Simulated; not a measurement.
# How far each method lies from RCCSDTQ for BSiH2 (H-bridged), quartet

Geometry: that of the BSiH2 (H-bridged), doublet, kept fixed. The doublet lies 3.0 eV lower here.

```xyz
4

Si    0.0000   -0.0053    0.5948
B     0.0000   -0.0779   -1.2479
H     0.0000    1.1505   -0.7602
H     0.0000   -0.1670   -2.4296
```

Basis cc-pVDZ. Only valence electrons are correlated (noble-gas cores frozen), which leaves 9 electrons in 36 orbitals. Prefix R: restricted or restricted open-shell reference; prefix U: unrestricted. Active spaces: valence = (9e, 10o) chosen from the atoms' valence shells.

Full CI isn't at hand for all of this; RCCSDTQ serves as the reference, and is uncertain by about the last step of the cluster series. The frozen core follows each run's orbitals, which can shift R against U totals by a few meV.

For open shells CISD is restricted-active-space CI with the open shells as a complete middle space.

```
UHF ⟨S²⟩                          : 3.766
T1 diagnostic (RCCSD)             : 0.0569
largest doubles amplitude (RCCSD) : 0.092
T1 diagnostic (UCCSD)             : 0.0413
```

```json
{"level": "RHF", "E − E(RCCSDTQ) (kJ/mol)": "491.1", "share of correlation (%)": "0.00", "wall time": "–"}
{"level": "UHF", "E − E(RCCSDTQ) (kJ/mol)": "482.1", "share of correlation (%)": "1.84", "wall time": "–"}
{"level": "RMP2", "E − E(RCCSDTQ) (kJ/mol)": "113.6", "share of correlation (%)": "76.88", "wall time": "–"}
{"level": "UMP2", "E − E(RCCSDTQ) (kJ/mol)": "110.8", "share of correlation (%)": "77.44", "wall time": "–"}
{"level": "CISD", "E − E(RCCSDTQ) (kJ/mol)": "52.0", "share of correlation (%)": "89.41", "wall time": "2.4 s"}
{"level": "RCCSD", "E − E(RCCSDTQ) (kJ/mol)": "23.7", "share of correlation (%)": "95.17", "wall time": "–"}
{"level": "UCCSD", "E − E(RCCSDTQ) (kJ/mol)": "22.8", "share of correlation (%)": "95.37", "wall time": "–"}
{"level": "RCCSD(T)", "E − E(RCCSDTQ) (kJ/mol)": "5.3", "share of correlation (%)": "98.91", "wall time": "4.3 s"}
{"level": "UCCSD(T)", "E − E(RCCSDTQ) (kJ/mol)": "5.1", "share of correlation (%)": "98.96", "wall time": "4.1 s"}
{"level": "BCCD(T)", "E − E(RCCSDTQ) (kJ/mol)": "4.9", "share of correlation (%)": "99.01", "wall time": "3.6 s"}
{"level": "RCCSDT", "E − E(RCCSDTQ) (kJ/mol)": "1.3", "share of correlation (%)": "99.73", "wall time": "–"}
{"level": "UCCSDT", "E − E(RCCSDTQ) (kJ/mol)": "1.2", "share of correlation (%)": "99.76", "wall time": "–"}
{"level": "RCCSDT(Q)", "E − E(RCCSDTQ) (kJ/mol)": "0.1", "share of correlation (%)": "99.98", "wall time": "15 s"}
{"level": "UCCSDT(Q)", "E − E(RCCSDTQ) (kJ/mol)": "0.0", "share of correlation (%)": "99.99", "wall time": "14 s"}
{"level": "CASSCF (valence space)", "E − E(RCCSDTQ) (kJ/mol)": "297.6", "share of correlation (%)": "39.40", "wall time": "–"}
{"level": "NEVPT2 (valence space)", "E − E(RCCSDTQ) (kJ/mol)": "82.1", "share of correlation (%)": "83.28", "wall time": "3.5 s"}
{"level": "NEVPT4(SD) (valence space)", "E − E(RCCSDTQ) (kJ/mol)": "11.6", "share of correlation (%)": "97.63", "wall time": "11 s (H100)"}
{"level": "MRCISD (valence space)", "E − E(RCCSDTQ) (kJ/mol)": "20.8", "share of correlation (%)": "95.77", "wall time": "–"}
{"level": "MRCISD+Q (valence space)", "E − E(RCCSDTQ) (kJ/mol)": "3.2", "share of correlation (%)": "99.35", "wall time": "11 s (H100)"}
```

The correlation energy at RCCSDTQ, counted from RHF, is -5.090 eV. That run took 47 s on 2 threads of AMD EPYC 7R13 with a shared H100 80 GB, shared host.

Times hold each run's SCF and search for its determinant on a shared host, so for small cases they say little of a method's own cost; rows without a card ran on 1 thread of AMD EPYC 7R13.

Natural occupations of CASSCF (valence space) about the gap: 1.979 1.974 1.944 1.013 0.999 0.980 0.039 0.031 0.024 0.017; effectively unpaired electrons, Σ n²(2−n)², 3.03.
